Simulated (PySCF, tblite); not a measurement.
Isomers of C4H5F2 (doublet state), one GFN2-xTB conformer each. Single-point energies are computed at B3LYP/pcH-1 (PySCF, gas phase, no added dispersion term), electronic only. GFN2-xTB treats the open shell by occupation alone, and not every SCF solution was tested for stability.

Question: Rank them by B3LYP/pcH-1 energy, lowest first (kJ/mol).
A. `[CH3:1]/[C:2](=[C:3]/[F:4])[CH2:5][F:6]` (doublet state) with C1–C2–C5–F6 -55°
B. `[CH2:1]=[CH:2][C@H:3]([F:4])[CH:5][F:6]` (doublet state) with C1–C2–C3–F4 18°, C2–C3–C5–F6 -82°
C. `[CH2:1]=[CH:2][C:3]([F:4])[CH2:5][F:6]` (doublet state) with C1–C2–C3–F4 0°, C2–C3–C5–F6 0°
D. `[F:1][CH:2]([F:3])[C:4]1[CH2:5][CH2:6]1` (doublet state) with F1–C2–C4–C5 29°

Answer: C (0.0), B (80.7), D (95.1), A (118.4).

Neighbours under 21 kJ/mol apart (C=C[C@H](F)[CH]F and FC(F)[C]1CC1) can change places with a better method, another conformer or zero-point energy. GFN2-xTB itself gives, in the same order: 0.0, 84.8, 75.0, 98.4. Both levels put the same isomer lowest; measured from each level's own lowest isomer, the values differ by up to 20.1 kJ/mol (FC(F)[C]1CC1: 75.0 against 95.1).

What happens when harmonic zero-point energies from GFN2-xTB frequencies are added?

| SMILES | ZPE (kJ/mol) | electronic (kJ/mol) | with ZPE (kJ/mol) |
| --- | --- | --- | --- |
| C=C[C](F)CF | 202.6 | 0.0 | 0.0 |
| C=C[C@H](F)[CH]F | 200.9 | 80.7 | 79.0 |
| FC(F)[C]1CC1 | 205.6 | 95.1 | 98.1 |
| C/C(=[C]/F)CF | 206.0 | 118.4 | 121.9 |

The zero-point energies span 5.1 kJ/mol. The order is unchanged.

Wall time of the runs with 11 atoms in the input: PySCF (4 runs), 23 to 58 s each. They ran on one thread of various Arm Neoverse and Intel Xeon processors. The hosts were shared, so the times are rough.
